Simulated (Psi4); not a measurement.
# U-wB97X-D/cc-pVTZ (sweep point 6) run of [C2H2F2]+ (SMILES [CH2+][C](F)F)

What is the vertical ionisation energy of [C2H2F2]+ at U-wB97X-D/cc-pVTZ (sweep point 6)? 

The calculation is run with Psi4 1.11.

## 1. Starting point

[C2H2F2]+ has 6 atoms, charge +1, and is taken as a doublet. SMILES: `[CH2+][C](F)F`. Geometry: relaxed at GFN2-xTB. This is one conformer, not always the lowest.

Bond lengths: C1–C2 1.388 Å, C2–F3 1.276 Å, C2–F4 1.276 Å, C1–H5 1.090 Å, C1–H6 1.090 Å. Angles: C1–C2–F3 123.4°, C1–C2–F4 123.5°, F3–C2–F4 113.1°, C2–C1–H5 120.5°, C2–C1–H6 120.4°, H5–C1–H6 119.1°.

## 2. The energy at U-wB97X-D/cc-pVTZ (sweep point 6)

input.in

```
memory 1600 MB

molecule mol {
  1 2
  C     -0.311240     0.627880    -0.251470
  C      0.269710    -0.543000     0.216990
  F     -0.401710    -1.524620     0.680470
  F      1.529160    -0.747770     0.228470
  H      0.308060     1.437100    -0.637380
  H     -1.393960     0.750410    -0.237080
  symmetry c1
}

set basis cc-pVTZ
set reference uks
set puream true
set scf_type pk
set dft_radial_points 99
set dft_spherical_points 590
set maxiter 150

result = energy('wb97x-d')
```

Launch:

```console
$ psi4 -i input.in -o input.out -n 1
```

input.out:

```text
[...]
  Running in c1 symmetry.
[...]
  Nuclear repulsion =  118.497686943311933
[...]
  Multiplicity = 2
[...]
  Nalpha       = 16
  Nbeta        = 15
[...]
    Number of basis functions: 148
[...]
   @UKS iter   1:  -276.65140629648675   -4.62427e-02   2.81936e-03 ADIIS/DIIS
[...]
   @UKS iter   9:  -276.72436265560208   -5.71800e-08   4.58292e-07 DIIS
[...]
   @S^2 Observed:                7.524354540E-01
[...]
    Orbital Energies [Eh]
    ---------------------
    Alpha Occupied:
       1A    -25.160685     2A    -25.160527     3A    -10.813027
       4A    -10.645363     5A     -1.719856     6A     -1.652185
       7A     -1.205875     8A     -1.042547     9A     -0.980923
      10A     -0.937473    11A     -0.925396    12A     -0.840965
      13A     -0.831201    14A     -0.817415    15A     -0.794758
      16A     -0.673871
    Alpha Virtual:
      17A     -0.235390    18A     -0.079691    19A     -0.068672
      20A     -0.033705    21A      0.026504    22A      0.035392
      23A      0.121663    24A      0.143169    25A      0.163343
[...]
  @UKS Final Energy:  -276.72436265560208
   => Energetics <=
    Nuclear Repulsion Energy =            118.4976869433119333
    One-Electron Energy =                -607.4288201161268717
    Two-Electron Energy =                 234.7899505307783841
    DFT Exchange-Correlation Energy =     -22.5822473586371544
    Empirical Dispersion Energy =          -0.0009326549283616
    VV10 Nonlocal Energy =                  0.0000000000000000
    Total Energy =                       -276.7243626556020786
[...]
 Multipole Moments:
 ------------------------------------------------------------------------------------
     Multipole            Electronic (a.u.)      Nuclear  (a.u.)        Total (a.u.)
 ------------------------------------------------------------------------------------
 L = 1.  Multiply by 2.5417464519 to convert [e a0] to [Debye]
 Dipole X            :          1.3856355           -2.0779374           -0.6923019
 Dipole Y            :         -2.7903328            4.1870476            1.3967148
 Dipole Z            :          1.1155953           -1.6742951           -0.5586998
 Magnitude           :                                                    1.6559709
[...]
```

Run time: 89 s. Hardware: 1 thread of Intel Xeon Platinum 8488C (Sapphire Rapids), shared host; peak memory 1.2 GiB.

## 3. Singlet [C2H2F2]2+ at the same level

input.inp

```
memory 1600 MB

molecule {
  2 1
  C     -0.311240     0.627880    -0.251470
  C      0.269710    -0.543000     0.216990
  F     -0.401710    -1.524620     0.680470
  F      1.529160    -0.747770     0.228470
  H      0.308060     1.437100    -0.637380
  H     -1.393960     0.750410    -0.237080
  symmetry c1
}

set {
  puream               true
  scf_type             pk
  dft_radial_points    99
  dft_spherical_points 590
}

result = energy("wb97x-d/cc-pVTZ")
```

Launch:

```console
$ psi4 -n 1 input.inp input.out
```

input.out:

```text
[...]
  Running in c1 symmetry.
[...]
  Nuclear repulsion =  118.497686943311933
[...]
  Multiplicity = 1
[...]
  Nalpha       = 15
  Nbeta        = 15
[...]
    Number of basis functions: 148
[...]
   @RKS iter   1:  -275.92744557469877    6.77718e-01   2.84240e-03 ADIIS/DIIS
[...]
   @RKS iter   9:  -276.01542295994221   -3.00152e-08   2.10221e-07 DIIS
[...]
    Orbital Energies [Eh]
    ---------------------
    Doubly Occupied:
       1A    -25.465314     2A    -25.465208     3A    -11.142071
       4A    -11.042788     5A     -2.007965     6A     -1.939115
       7A     -1.534445     8A     -1.327902     9A     -1.268756
      10A     -1.237017    11A     -1.212150    12A     -1.141941
      13A     -1.113522    14A     -1.107536    15A     -1.087713
[...]
  @RKS Final Energy:  -276.01542295994221
   => Energetics <=
    Nuclear Repulsion Energy =            118.4976869433119333
    One-Electron Energy =                -597.5423012382748311
    Two-Electron Energy =                 225.3750553080737689
    DFT Exchange-Correlation Energy =     -22.3449313181247291
    Empirical Dispersion Energy =          -0.0009326549283616
    VV10 Nonlocal Energy =                  0.0000000000000000
    Total Energy =                       -276.0154229599422138
[...]
 Multipole Moments:
 ------------------------------------------------------------------------------------
     Multipole            Electronic (a.u.)      Nuclear  (a.u.)        Total (a.u.)
 ------------------------------------------------------------------------------------
 L = 1.  Multiply by 2.5417464519 to convert [e a0] to [Debye]
 Dipole X            :          0.7766818           -2.0779374           -1.3012556
 Dipole Y            :         -1.5631559            4.1870476            2.6238916
 Dipole Z            :          0.6244514           -1.6742951           -1.0498436
 Magnitude           :                                                    3.1113092
[...]
```

It took 71 s on 1 thread of Intel Xeon Platinum 8488C (Sapphire Rapids), shared host; peak memory 1.2 GiB.

## 4. Outcome

Level: U-wB97X-D/cc-pVTZ (sweep point 6).

| quantity | value |
| --- | --- |
| doublet [C2H2F2]+: total energy | -276.72436 Eh |
| doublet [C2H2F2]+: HOMO energy (highest over α and β) | -18.34 eV |
| doublet [C2H2F2]+: LUMO energy (lowest over α and β) | -10.49 eV |
| doublet [C2H2F2]+: dispersion energy | -2.45 kJ/mol |
| doublet [C2H2F2]+: ⟨S²⟩ | 0.752 |
| singlet [C2H2F2]2+: total energy | -276.01542 Eh |
| singlet [C2H2F2]2+: HOMO energy | -29.60 eV |
| singlet [C2H2F2]2+: LUMO energy | -20.12 eV |
| singlet [C2H2F2]2+: HOMO–LUMO gap | 9.48 eV |
| singlet [C2H2F2]2+: dispersion energy | -2.45 kJ/mol |
| vertical ionisation energy (to the singlet dication) | 19.291 eV |

The vertical ionisation energy comes to 19.29 eV (1861 kJ/mol). Only the singlet of the ionised species was computed; a triplet could lie lower.
